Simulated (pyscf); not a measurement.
H₂N–Hf(NH₂)(Cl)–Cl + silanol (HO–SiH₃) → H₂N–Hf(Cl)(Cl)–NH–SiH₂–OH + hydrogen (H₂), a four-centre exchange (singlet surface; H–N, H–Si broken, N–Si, H–H formed). PySCF, gas phase, ωB97X-D3(BJ)/def2-SVP geometries. Energies in kJ/mol from the separated reactants.

Small-basis levels: PySCF, no dispersion term, spherical d functions. AM1 to PM7: differences of heats of formation from MOPAC, which are fitted to 298 K values and so differ in kind from electronic energies by zero-point and thermal terms. GFN2-xTB: tblite. Cost: rough CPU time at the saddle relative to B3LYP/6-31G*+LANL2DZ, from one job on a shared machine.

```json
[
 {"level": "HF/6-31G*+LANL2DZ", "barrier": "295.8", "reaction energy": "-75.0", "cost": "0.1"},
 {"level": "MP2/6-31G*+LANL2DZ", "barrier": "202.3", "reaction energy": "-128.3", "cost": "0.2"},
 {"level": "PBE/6-31G*+LANL2DZ", "barrier": "152.2", "reaction energy": "-79.0", "cost": "2"},
 {"level": "M06-2X/6-31G*+LANL2DZ", "barrier": "166.0", "reaction energy": "-114.4", "cost": "3"},
 {"level": "B3LYP/6-311+G**+LANL2DZ", "barrier": "205.8", "reaction energy": "-62.9", "cost": "2"},
 {"level": "GFN2-xTB", "barrier": "127.3", "reaction energy": "-134.3", "cost": "–"},
 {"level": "PM6", "barrier": "-174.7", "reaction energy": "-553.3", "cost": "–"},
 {"level": "ωB97M-D3(BJ)/def2-TZVP", "barrier": "157.4", "reaction energy": "-87.2", "cost": "–"}
]
```

Against the last row the barrier runs from -332.1 (PM6) to +138.4 kJ/mol (HF/6-31G*+LANL2DZ). At PM6 this geometry lies under one side, so the entry may be no barrier of that level: it is a single point on another level's saddle. ωB97M-D3(BJ)/def2-TZVP has limits of its own. On the reactant side the descent ends in an adduct with a H–Hf contact (not fully relaxed), 31.3 kJ/mol under the separated species and 169.1 kJ/mol under the saddle at ωB97X-D3(BJ)/def2-TZVP. On the product side the descent ends in an adduct with a Hf–Si contact, 26.8 kJ/mol over the separated species and 222.5 kJ/mol under the saddle at ωB97X-D3(BJ)/def2-TZVP. At the saddle there is also a short H–Si contact that neither side keeps. At ωB97X-D3(BJ)/def2-TZVP the barrier from the zero used here is 137.8 kJ/mol. H₂N–Hf(Cl)(Cl)–NH–SiH₂–OH is closed by a dative Hf–Si, Hf–O contact. One saddle was located; it need not be the lowest between these sides. In the def2 sets elements past Kr carry core potentials, without spin-orbit coupling.
